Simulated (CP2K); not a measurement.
# HF/3-21G run of CF4 (tetrafluoromethane)

Aim: the vertical singlet–triplet gap of CF4 (tetrafluoromethane) at HF/3-21G, from 2 runs. 

The results are computed with CP2K 2026.2.

7 further runs of the same task are left out: 5 that didn't finish, 2 set aside as unsound or not needed.

## Step 1: The structure to begin with

The species is CF4 (5 atoms), meant as a singlet with charge 0. SMILES: `FC(F)(F)F`. The shape is that of a PBE0-D4/def2-TZVP optimisation.

Bond lengths: F1–C2 1.318 Å, C2–F3 1.318 Å, C2–F4 1.318 Å, C2–F5 1.318 Å. Angles: F1–C2–F3 109.5°, F1–C2–F4 109.5°, F1–C2–F5 109.5°, F3–C2–F4 109.5°, F3–C2–F5 109.5°, F4–C2–F5 109.5°.

## Step 2: The energy at HF/3-21G

mol.inp

```
&FORCE_EVAL
    METHOD Quickstep
    &DFT
        BASIS_SET_FILE_NAME ./3_21g.basis
        POTENTIAL_FILE_NAME POTENTIAL
        ! Quickstep
        &QS
            METHOD GAPW
            EPS_DEFAULT 1.0E-10
        &END QS
        &MGRID
            CUTOFF 280
            REL_CUTOFF 50
            NGRIDS 4
        &END MGRID
        &POISSON
            PERIODIC NONE
            POISSON_SOLVER MULTIPOLE
        &END POISSON
        ! self-consistent field
        &SCF
            SCF_GUESS ATOMIC
            EPS_SCF 1.0E-07
            MAX_SCF 150
            ADDED_MOS 3
            &DIAGONALIZATION
                ALGORITHM STANDARD
            &END DIAGONALIZATION
            &MIXING
                METHOD DIRECT_P_MIXING
                ALPHA 0.4
            &END MIXING
        &END SCF
        ! exchange and correlation
        &XC
            &XC_FUNCTIONAL NONE
            &END XC_FUNCTIONAL
            ! exact exchange
            &HF
                FRACTION 1
                &SCREENING
                    EPS_SCHWARZ 1.0E-10
                &END SCREENING
                &MEMORY
                    MAX_MEMORY 1050
                &END MEMORY
            &END HF
        &END XC
        &PRINT
            &MOMENTS
                PERIODIC F
                REFERENCE COM
                MAX_MOMENT 1
            &END MOMENTS
            &MO ON
                ENERGIES T
                OCCUPATION_NUMBERS T
                NDIGITS 6
                &EACH
                    QS_SCF 0
                &END EACH
                ADD_LAST NUMERIC
            &END MO
            &LOWDIN ON
            &END LOWDIN
            &HIRSHFELD OFF
            &END HIRSHFELD
        &END PRINT
    &END DFT
    ! structure
    &SUBSYS
        ! vacuum box
        &CELL
            ABC 9 9 9
            PERIODIC NONE
        &END CELL
        &COORD
            UNIT bohr
            F     -1.6064562     0.0478101     1.8698840
            C      0.0188973    -0.0277790    -0.0156847
            F      2.1873580    -0.9473197     0.7938739
            F     -0.8768329    -1.4853247    -1.8258534
            F      0.3715202     2.2733405    -0.9008324
        &END COORD
        &TOPOLOGY
            &CENTER_COORDINATES
            &END CENTER_COORDINATES
        &END TOPOLOGY
        &KIND F
            BASIS_SET 3-21G
            POTENTIAL ALL
            LEBEDEV_GRID 194
            RADIAL_GRID 100
        &END KIND
        &KIND C
            BASIS_SET 3-21G
            POTENTIAL ALL
            LEBEDEV_GRID 194
            RADIAL_GRID 100
        &END KIND
    &END SUBSYS
&END FORCE_EVAL
&GLOBAL
    PROJECT_NAME mol
    RUN_TYPE ENERGY
    PRINT_LEVEL MEDIUM
&END GLOBAL
```

Run with:

```
OMP_NUM_THREADS=1 cp2k.psmp -i mol.inp > mol.out 2>&1
```

Standard output:

```text
CP2K| version string:                                       CP2K version 2026.2
[...]
 GLOBAL| Method name                                                        CP2K
[...]
 GLOBAL| Run type                                                         ENERGY
[...]
 DFT| Spin restricted Kohn-Sham (RKS) calculation                            RKS
 DFT| Multiplicity                                                             1
[...]
 DFT| Charge                                                                   0
[...]
 QS| Method:                                                                GAPW
[...]
 QS| Density cutoff [a.u.]:                                                140.0
[...]
 QS| Relative density cutoff [a.u.]:                                        25.0
[...]
                             - Atoms:                                          5
[...]
                             - Spherical basis functions:                     45
[...]
 Number of electrons:                                                         42
[...]
     1 P_Mix/Diag. 0.40E+00    0.3     1.17054080      -434.1379369726 -4.34E+02
[...]
    15 DIIS/Diag.  0.22E-07    0.1     7.5214E-09      -433.2973640128  2.84E-13
  *** SCF run converged in    15 steps ***
[...]
  Overlap energy of the core charge distribution:               0.00000012510638
  Self energy of the core charge distribution:               -447.36630535824401
  Core Hamiltonian energy:                                    -24.43858147759865
  Hartree energy:                                              64.97509882920630
  Exchange-correlation energy:                                  0.00000000000000
  Hartree-Fock Exchange energy:                               -45.45077935355650
[...]
                     Mulliken Population Analysis
 #  Atom  Element  Kind  Atomic population                           Net charge
       1     F        1          9.381953                             -0.381953
       2     C        2          4.472192                              1.527808
       3     F        1          9.381951                             -0.381951
       4     F        1          9.381989                             -0.381989
       5     F        1          9.381915                             -0.381915
 # Total charge                             42.000000                 -0.000000
[...]
  Dipole moment [Debye]
    X=  0.1482836E-03 Y=  0.7247566E-03 Z=  0.3015182E-03  Total=      0.0007989
 ENERGY| Total FORCE_EVAL ( QS ) energy [hartree]           -433.297364012771823
[...]
```

Wall time 3 s (1 thread of Arm Neoverse V2, shared host); peak memory 0.43 GiB.

## Step 3: The triplet, same level

calc.inp

```
&GLOBAL
 PROJECT calc
 RUN_TYPE ENERGY
 PRINT_LEVEL MEDIUM
&END

&FORCE_EVAL
 METHOD QUICKSTEP
 &DFT
  BASIS_SET_FILE_NAME ./3_21g.basis
  POTENTIAL_FILE_NAME POTENTIAL
  CHARGE 0
  MULTIPLICITY 3
  UKS T
  &QS
   METHOD GAPW
   EPS_DEFAULT 1.0E-10
  &END
  &MGRID
   CUTOFF 280
   REL_CUTOFF 50
   NGRIDS 4
  &END
  &POISSON
   PERIODIC NONE
   POISSON_SOLVER MULTIPOLE
  &END
  &SCF
   SCF_GUESS ATOMIC
   EPS_SCF 1.0E-06
   MAX_SCF 40
   &OT ON
    MINIMIZER DIIS
    PRECONDITIONER FULL_ALL
   &END
   &OUTER_SCF
    EPS_SCF 1.0E-06
    MAX_SCF 8
   &END
  &END
  &XC
   &XC_FUNCTIONAL NONE
   &END
   &HF
    FRACTION 1
    &SCREENING
     EPS_SCHWARZ 1.0E-10
     SCREEN_ON_INITIAL_P F
    &END
    &INTERACTION_POTENTIAL
     POTENTIAL_TYPE COULOMB
    &END
    &MEMORY
     MAX_MEMORY 1050
    &END
   &END
  &END
  &PRINT
   &MOMENTS
    PERIODIC F
    REFERENCE COM
    MAX_MOMENT 1
   &END
   &MO_CUBES
    NLUMO 1
    NHOMO -1
    WRITE_CUBE F
   &END
   &LOWDIN ON
   &END
   &HIRSHFELD OFF
   &END
   &MO_MOLDEN ON
    NDIGITS 8
    NLUMO 1
   &END
  &END
 &END
 &SUBSYS
  &CELL
   ABC [angstrom] 9 9 9
   PERIODIC NONE
  &END
  &COORD
   F     -0.850100     0.025300     0.989500
   C      0.010000    -0.014700    -0.008300
   F      1.157500    -0.501300     0.420100
   F     -0.464000    -0.786000    -0.966200
   F      0.196600     1.203000    -0.476700
  &END
  &TOPOLOGY
   &CENTER_COORDINATES
   &END
  &END
  &KIND F
   BASIS_SET 3-21G
   POTENTIAL ALL
   LEBEDEV_GRID 194
   RADIAL_GRID 100
  &END
  &KIND C
   BASIS_SET 3-21G
   POTENTIAL ALL
   LEBEDEV_GRID 194
   RADIAL_GRID 100
  &END
 &END
&END
```

Run with:

```
OMP_NUM_THREADS=1 cp2k.psmp -i calc.inp -o calc.out
```

Standard output:

```text
CP2K| version string:                                       CP2K version 2026.2
[...]
 GLOBAL| Method name                                                        CP2K
[...]
 GLOBAL| Run type                                                         ENERGY
[...]
 DFT| Spin unrestricted (spin-polarized) Kohn-Sham calculation               UKS
 DFT| Multiplicity                                                             3
[...]
 DFT| Charge                                                                   0
[...]
 QS| Method:                                                                GAPW
[...]
 QS| Density cutoff [a.u.]:                                                140.0
[...]
 QS| Relative density cutoff [a.u.]:                                        25.0
[...]
                             - Atoms:                                          5
[...]
                             - Spherical basis functions:                     45
[...]
 Number of electrons:                                                         22
[...]
     1 OT DIIS     0.15E+00    0.4     0.22935151      -418.6549084811 -4.19E+02
[...]
    16 OT DIIS     0.15E+00    0.2     0.00000073      -432.7750141265 -1.65E-09
  *** SCF run converged in    16 steps ***
[...]
  Overlap energy of the core charge distribution:               0.00000012510634
  Self energy of the core charge distribution:               -447.36630535824401
  Core Hamiltonian energy:                                    -23.36517393508401
  Hartree energy:                                              64.49935810583578
  Exchange-correlation energy:                                  0.00000000000000
  Hartree-Fock Exchange energy:                               -45.59162462074298
[...]
                     Mulliken Population Analysis
 #  Atom  Element  Kind  Atomic population (alpha,beta) Net charge  Spin moment
       1     F        1         4.715100     4.699924    -0.415025     0.015176
       2     C        2         2.909141     2.040085     1.050774     0.869056
       3     F        1         4.710045     4.710270    -0.420315    -0.000226
       4     F        1         4.944513     3.862637     0.192849     1.081876
       5     F        1         4.721201     4.687083    -0.408283     0.034118
 # Total charge and spin       22.000000    20.000000     0.000000     2.000000
[...]
  Dipole moment [Debye]
    X= -0.1012779E+01 Y= -0.1551049E+01 Z= -0.2016794E+01  Total=      2.7384179
[...]
 HOMO - LUMO gap [eV] :   15.009631
 ENERGY| Total FORCE_EVAL ( QS ) energy [hartree]           -432.775014126541237
[...]
```

Wall time 15 s (1 thread of Arm Neoverse V2, shared host); peak memory 0.45 GiB.

## Step 4: What came out

At HF/3-21G:

```
                                        quantity          value
                           singlet: total energy  -433.29736 Eh
                          singlet: dipole moment         0.00 D
                            singlet: HOMO energy      -18.45 eV
                            singlet: LUMO energy       11.30 eV
                          singlet: HOMO–LUMO gap       29.75 eV
                           triplet: total energy  -432.77501 Eh
                          triplet: dipole moment         2.74 D
     triplet: HOMO energy (highest over α and β)       -3.42 eV
      triplet: LUMO energy (lowest over α and β)       -1.85 eV
                                   triplet: ⟨S²⟩          2.006
vertical energy of the triplet above the singlet      14.214 eV
```

**Reading.** At this shape the triplet lies 14.21 eV (328 kcal/mol) above the singlet.
